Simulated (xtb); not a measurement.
# C2H6Al (SMILES [CH3][Al][CH3]) at GFN2-xTB

Aim: the vertical doublet–quartet gap of C2H6Al at GFN2-xTB, from 2 runs. 

Program for the calculation: xtb 6.7.1.

12 further runs of the same task are left out: 12 set aside as unsound or not needed.

## Step 1: Starting point

The species is C2H6Al (9 atoms), meant as a doublet with charge 0. As SMILES, `[CH3][Al][CH3]`. The coordinates come from a PBE0-D4/def2-TZVP relaxation.

Bond lengths: C1–Al2 1.972 Å, Al2–C3 1.969 Å, C1–H4 1.095 Å, C1–H5 1.095 Å, C1–H6 1.095 Å, C3–H7 1.097 Å, C3–H8 1.097 Å, C3–H9 1.091 Å. Some angles: C1–Al2–C3 118.6°, Al2–C1–H4 111.5°, Al2–C1–H5 111.1°, Al2–C1–H6 111.0°, Al2–C3–H7 109.3°, Al2–C3–H8 109.4°, Al2–C3–H9 114.5°, H4–C1–H5 108.3°, H4–C1–H6 108.2°, H5–C1–H6 106.6°.

## Step 2: Energy and gradient at GFN2-xTB

input.xyz

```xyz
9
start
C     -0.81070     1.13060    -0.94150
Al     0.73100     0.70550     0.21190
C      0.87730    -1.11140     0.95780
H     -1.46780     0.26450    -1.06900
H     -0.48190     1.46090    -1.93190
H     -1.40150     1.95000    -0.51970
H      0.91530    -1.83820     0.13740
H     -0.02180    -1.33790     1.54350
H      1.74870    -1.27030     1.59440
```

Started as:

```
$ xtb input.xyz --grad --gfn 2 -u 1 > run.log 2> xtb.err
```

What it wrote:

```text
* xtb version 6.7.1
[...]
          :  # basis functions                  24          :
[...]
          :  # electrons                        17          :
[...]
          :  Hamiltonian                  GFN2-xTB          :
[...]
          :  net charge                          0          :
          :  unpaired electrons                  1          :
[...]
   *** convergence criteria satisfied after 13 iterations ***
[...]
         ::                     SUMMARY                     ::
         :::::::::::::::::::::::::::::::::::::::::::::::::::::
         :: total energy              -8.305561261807 Eh    ::
         :: gradient norm              0.015104451661 Eh/a0 ::
         :: HOMO-LUMO gap              2.357041551082 eV    ::
         ::.................................................::
         :: SCC energy                -8.425638827356 Eh    ::
         :: -> isotropic ES            0.017055354769 Eh    ::
         :: -> anisotropic ES          0.002348080548 Eh    ::
         :: -> anisotropic XC          0.001959811212 Eh    ::
         :: -> dispersion             -0.003359700699 Eh    ::
         :: repulsion energy           0.120077565549 Eh    ::
         :: add. restraining           0.000000000000 Eh    ::
         :: total charge               0.000000000000 e     ::
         :::::::::::::::::::::::::::::::::::::::::::::::::::::
[...]
         9        1.0000           -0.2720768              -7.4036 (HOMO)
        10                         -0.1854571              -5.0465 (LUMO)
[...]
     #   Z          covCN         q      C6AA      α(0)
     1   6 C        3.611    -0.219    25.479     7.289
     2  13 Al       1.679     0.198   196.778    34.338
     3   6 C        3.611    -0.219    25.472     7.287
     4   1 H        0.924     0.042     2.423     2.434
     5   1 H        0.924     0.040     2.445     2.445
     6   1 H        0.924     0.040     2.447     2.446
     7   1 H        0.924     0.037     2.488     2.467
     8   1 H        0.924     0.037     2.486     2.466
     9   1 H        0.925     0.044     2.401     2.423
[...]
     #   Z sym  total        # sym  WBO       # sym  WBO       # sym  WBO
 ---------------------------------------------------------------------------
     1   6 C    3.881 --     2 Al   1.056     5 H    0.923     6 H    0.923
                             4 H    0.923
     2  13 Al   2.540 --     1 C    1.056     3 C    1.054
     3   6 C    3.881 --     2 Al   1.054     9 H    0.927     8 H    0.923
                             7 H    0.923
     4   1 H    0.998 --     1 C    0.923
     5   1 H    0.998 --     1 C    0.923
     6   1 H    0.998 --     1 C    0.923
     7   1 H    0.999 --     3 C    0.923
     8   1 H    0.999 --     3 C    0.923
     9   1 H    0.998 --     3 C    0.927
 ---------------------------------------------------------------------------
[...]
molecular dipole:
                 x           y           z       tot (Debye)
 q only:        0.194       0.208       0.052
   full:       -0.014       0.017      -0.016       0.069
molecular quadrupole (traceless):
[...]
          | TOTAL ENERGY               -8.305561261807 Eh   |
          | GRADIENT NORM               0.015104451661 Eh/α |
          | HOMO-LUMO GAP               2.357041551082 eV   |
           -------------------------------------------------
[...]
```

Standard error:

```text
normal termination of xtb
```

Wall time 0.029 s (1 thread of Intel Xeon 6975P-C (Granite Rapids), shared host).

## Step 3: The quartet at the same level

coord

```
$coord
     -1.532000969234      2.136524356502     -1.779177146335  c
      1.381389797101      1.333201780923      0.400432965808  al
      1.657856729134     -2.100241614909      1.809979682167  c
     -2.773740005726      0.499832559964     -2.020117227225  h
     -0.910659019457      2.760700895466     -3.650761900165  h
     -2.648451163663      3.684965943020     -0.982090666968  h
      1.729666321870     -3.473694562287      0.259648369524  h
     -0.041196029517     -2.528264582137      2.916792273360  h
      3.304564074133     -2.400519096112      3.012979333103  h
$end
```

Started as:

```
$ xtb coord --grad -u 3 --json --gfn 2 > out.txt 2> xtb.err
```

What it wrote, cut to the lines that bear on the results:

```text
* xtb version 6.7.1
[...]
          :  # basis functions                  24          :
[...]
          :  # electrons                        17          :
[...]
          :  Hamiltonian                  GFN2-xTB          :
[...]
          :  net charge                          0          :
          :  unpaired electrons                  3          :
[...]
   *** convergence criteria satisfied after 14 iterations ***
[...]
         ::                     SUMMARY                     ::
         :::::::::::::::::::::::::::::::::::::::::::::::::::::
         :: total energy              -8.104973812756 Eh    ::
         :: gradient norm              0.092104051617 Eh/a0 ::
         :: HOMO-LUMO gap              1.508915791321 eV    ::
         ::.................................................::
         :: SCC energy                -8.225051378302 Eh    ::
         :: -> isotropic ES            0.019760493705 Eh    ::
         :: -> anisotropic ES          0.003057316020 Eh    ::
         :: -> anisotropic XC          0.004588091764 Eh    ::
         :: -> dispersion             -0.003239206405 Eh    ::
         :: repulsion energy           0.120077565546 Eh    ::
         :: add. restraining           0.000000000000 Eh    ::
         :: total charge              -0.000000000000 e     ::
         :::::::::::::::::::::::::::::::::::::::::::::::::::::
[...]
        10        1.0000           -0.1755616              -4.7773 (HOMO)
        11                         -0.1201100              -3.2684 (LUMO)
[...]
molecular dipole:
                 x           y           z       tot (Debye)
 q only:       -0.224      -0.205      -0.072
   full:       -0.489      -0.451      -0.156       1.736
molecular quadrupole (traceless):
[...]
          | TOTAL ENERGY               -8.104973812756 Eh   |
          | GRADIENT NORM               0.092104051617 Eh/α |
          | HOMO-LUMO GAP               1.508915791321 eV   |
           -------------------------------------------------
[...]
```

Standard error:

```text
normal termination of xtb
```

Run time: 0.037 s. Hardware: 1 thread of Intel Xeon 6975P-C (Granite Rapids), shared host.

## Step 4: Summary of results

Level: GFN2-xTB.

| quantity | value |
| --- | --- |
| doublet: total energy | -8.30556 Eh |
| doublet: dipole moment | 0.07 D |
| doublet: HOMO energy (partly filled) | -7.40 eV |
| doublet: LUMO energy | -5.05 eV |
| doublet: dispersion energy | -8.82 kJ/mol |
| doublet: largest force on an atom | 0.559 eV/Å |
| doublet: mean polarisability (D4 model) | 63.6 bohr³ |
| quartet: total energy | -8.10497 Eh |
| quartet: dipole moment | 1.74 D |
| quartet: HOMO energy (partly filled) | -4.78 eV |
| quartet: LUMO energy | -3.27 eV |
| quartet: dispersion energy | -8.50 kJ/mol |
| quartet: largest force on an atom | 2.852 eV/Å |
| quartet: mean polarisability (D4 model) | 63.7 bohr³ |
| vertical energy of the quartet above the doublet | 5.458 eV |

**Reading.** The method runs without spin polarisation, so open shells lack the exchange term that lowers high spin: such gaps come out too high and can have the wrong sign. The largest force (doublet) is 0.56 eV/Å: the shape isn't a stationary point for this species at this level. At this shape the quartet lies 5.46 eV (527 kJ/mol) above the doublet. Mulliken charges (doublet) run from -0.22 on C1 to +0.20 on Al2.
